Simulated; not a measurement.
## Bulk modulus of zinc-blende AlP at several levels of theory

No measured value is used here.

```json
[
 {"level (code)": "PBE", "value (GPa)": "82.6", "cell (Å³/atom)": "20.88"},
 {"level (code)": "PBEsol-D3(BJ)", "value (GPa)": "91.3", "cell (Å³/atom)": "19.98"},
 {"level (code)": "PBE0", "value (GPa)": "91.5", "cell (Å³/atom)": "20.49"},
 {"level (code)": "Hartree–Fock", "value (GPa)": "95.0", "cell (Å³/atom)": "21.23"}
]
```

Each level is taken at its own relaxed cell. Cutoffs and k meshes differ between the levels. The program's density-functional and Hartree–Fock values are scalar-relativistic unless marked +SOC, with PAW data made under PBE.

The program is a quantum-chemistry and plane-wave code.
